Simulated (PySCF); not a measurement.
H$_{2}$O, triplet, at the geometry of the source list (a higher spin typed on purpose: for a closed-shell molecule this is an excited state). Base run: M06L/def2-SVP (PySCF).

The PySCF input:
```python
from pyscf import gto, scf, dft

mol = gto.M(
    atom='''
O     0.00700000    0.37900000   -0.00000000
H    -0.77590000   -0.17530000   -0.00000000
H     0.76890000   -0.20370000    0.00000000
''',
    basis='def2-svp',
    spin=2,
    verbose=4,
)

mf = dft.UKS(mol)
mf.xc = 'm06l'
mf.kernel()
mf.analyze()
```

Variants of this job, named by their change:

| change | ΔE vs base (µEh) | grid points | electrons on the grid |
|---|---|---|---|
| base | 0.0 | 33704 | 10.00000 |
| grids.atom_grid = (30, 110) | -2819 | 7392 | 9.99989 |
| grids.level = 1 | -336 | 10128 | 9.99993 |
| small_rho_cutoff = 0 | 0.0 | 33704 | 10.00000 |
| grids.atom_grid = (50, 194) | -1.8 | 19776 | 10.00000 |
| grids.radi_method = gauss_chebyshev | 2.0 | 33272 | 10.00000 |
| grids.prune = off | -7.5 | 52856 | 10.00000 |
| grids.becke_scheme = stratmann | -4.0 | 33704 | 10.00000 |
| grids.prune = dft.gen_grid.treutler_prune | 55.9 | 28880 | 10.00000 |
| grids.radi_method = delley | 1.1 | 36872 | 10.00000 |
| grids.level = 4 | 7.5 | 59680 | 10.00000 |

Open shells are given as the SCF converged; they aren't shown to be the lowest states, and a large step between rows can be another state.
